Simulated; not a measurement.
Input for the program: R-r2SCAN/def2-TZVPPD on HF (SMILES F) with ghost functions, monomers drawn apart or pushed together. Files ending in .json are basis or fitting sets from the Basis Set Exchange.

Input:
```yaml
crystal:
  periodic: [false, false, false]
  atoms:
    - {symbol: F, position_ang: [0.40323308, -0.14720807, 2.66904839]}
    - {symbol: H, position_ang: [1.07811250, -0.78397965, 2.66636582]}
basis:
  gaussian:
    orbitals: def2-TZVPPD.json
    ghost_atoms:
      - {symbol: F, position_ang: [-0.08442001, 0.71660412, -0.14915627]}
      - {symbol: H, position_ang: [-0.04780698, 0.55089004, 0.76703706]}
hamiltonian:
  xc: {name: r2SCAN}
scf: {lower_state_search: off}
```

Question: What total energy does the run end on?

Answer: -100.4487 hartree.
